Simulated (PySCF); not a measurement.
Gas-phase reaction: 3 (CH₃)₂SiF₂ + SiF₄ → 2 C₃H₈ + 2 SiHF₃ + 2 SiF₂

Energies from PySCF, thermal terms from the rigid-rotor harmonic-oscillator model, ideal gas at 1 bar. † marks an energy on the PBE0/def2-TZVP geometry and frequencies; other levels use their own. 6-31G* has spherical d functions here. All species are closed-shell singlets. B3LYP is the form with VWN-RPA correlation. The harmonic model lacks anharmonicity and excited electronic states, which grow with temperature; levels with a mode under 35 cm⁻¹ are left out. Internal rotation in (CH₃)₂SiF₂, C₃H₈ is treated as a harmonic vibration of one conformer, which makes the entropy rough.

ΔH° and ΔS° at 298 K: B3LYP/6-31G* 473 kJ, 310 J/K; B3LYP/def2-TZVP† 470 kJ, 308 J/K; BLYP/def2-TZVP† 424 kJ, 308 J/K.

Task: With the heat capacities included, give log10 K (1 bar) at 600, 1400, 1600, 1800, 2000 K from B3LYP/6-31G*, B3LYP/def2-TZVP†, BLYP/def2-TZVP†.

Result: 
```json
[
 {"T (K)": "600", "B3LYP/6-31G*": "-25.5", "B3LYP/def2-TZVP†": "-25.3", "BLYP/def2-TZVP†": "-21.3"},
 {"T (K)": "1400", "B3LYP/6-31G*": "-3.3", "B3LYP/def2-TZVP†": "-3.3", "BLYP/def2-TZVP†": "-1.6"},
 {"T (K)": "1600", "B3LYP/6-31G*": "-1.4", "B3LYP/def2-TZVP†": "-1.4", "BLYP/def2-TZVP†": "0.1"},
 {"T (K)": "1800", "B3LYP/6-31G*": "0.1", "B3LYP/def2-TZVP†": "0.1", "BLYP/def2-TZVP†": "1.4"},
 {"T (K)": "2000", "B3LYP/6-31G*": "1.3", "B3LYP/def2-TZVP†": "1.3", "BLYP/def2-TZVP†": "2.5"}
]
```
